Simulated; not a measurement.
System: CHO, net charge 0, doublet state. It need not be the lowest isomer of its formula. 
Geometry from a B3LYP-D3(BJ)/def2-TZVP optimisation:
```
C
O 1 1.1718
H 1 1.1249 2 124.43
```
Charge 0, spin multiplicity 2.

Computed values are from the program. Valence correlation only, unless marked. Open shells are spin-unrestricted. No spin-orbit coupling. No relativistic terms. Basis-set limits of correlation are two-point, X^-3; Hartree-Fock from the larger set.

Task: What is the T1 diagnostic at CCSD/aug-cc-pVQZ?

Result: 0.022.

Task: What is the total energy at CCSD(T)/CBS(aug-cc-pVTZ,aug-cc-pVQZ)?

Result: -113.7364 Eh.

Task: What is the atomisation energy De at CCSD(T)/CBS(aug-cc-pVTZ,aug-cc-pVQZ)?

Result: 1163.7 kJ/mol.

Task: What is the dipole moment at CCSD(T)/aug-cc-pVDZ?

Result: 1.57 D.
